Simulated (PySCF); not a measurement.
**Electric field gradients and quadrupole coupling constants**

2-cyclopenten-1-one, C5H6O.
Structure used (PBE0-D3(BJ)/def2-SVP), in Å, numbered top down from 1:
```xyz
12
C5H6O angstrom
O     -2.2432    1.1488   -0.1996
C     -1.1367    0.6764   -0.1128
C      0.1520    1.4056   -0.1242
C      1.1695    0.5410    0.0037
C      0.7199   -0.8871    0.1178
C     -0.8055   -0.8093    0.0333
H      0.2147    2.4900   -0.2225
H      2.2271    0.8188    0.0270
H      1.1654   -1.4997   -0.6845
H      1.0756   -1.3304    1.0636
H     -1.2236   -1.3522   -0.8281
H     -1.3155   -1.2014    0.9263
```

Field gradients from the PBE0/pcSseg-1 density (PySCF, non-relativistic), principal values in atomic units, ordered |Vxx| ≤ |Vyy| ≤ |Vzz|:

```
atom     Vxx     Vyy      Vzz
  O1  0.5662  1.3265  -1.8928
```

Find the asymmetry η = (Vxx − Vyy)/Vzz and the couplings χ = eQV/h (234.96 MHz × Q in barn × V in au), with Q(17O) = −0.0256 b.

| atom | environment | nucleus | η | χzz (MHz) | χxx (MHz) | χyy (MHz) |
| --- | --- | --- | --- | --- | --- | --- |
| O1 | ketone oxygen | 17O | 0.40 | 11.39 | -3.41 | -7.98 |

The tensor is traceless: Vxx + Vyy + Vzz = 0.

What is Vzz at O1 in SI units (1 au = 9.71736 × 10²¹ V/m²)?

-1.8928 au = -18.393 × 10²¹ V/m².

What couplings would deuterons (Q(2H) = 0.00286 b) have in place of the hydrogens, at this geometry?

```
atom  bonded to  bond length (Å)  Vzz (au)     η  χzz (kHz)
  H7         C3            1.091    0.3092  0.04        208
  H8         C4            1.094    0.3021  0.02        203
  H9         C5            1.103    0.2849  0.02        191
 H10         C5            1.103    0.2848  0.02        191
 H11         C6            1.101    0.2902  0.02        195
 H12         C6            1.101    0.2905  0.02        195
```

Geometry: PBE0-D3(BJ)/def2-SVP; no solvent, vibrations or thermal averaging. The basis is small and wasn't made for field gradients, so the couplings can be 20 % off.

The PBE0/pcSseg-1 NMR shielding run behind this (12 atoms in its input) needed 9.6 s (wall time) on one thread (processor not recorded).
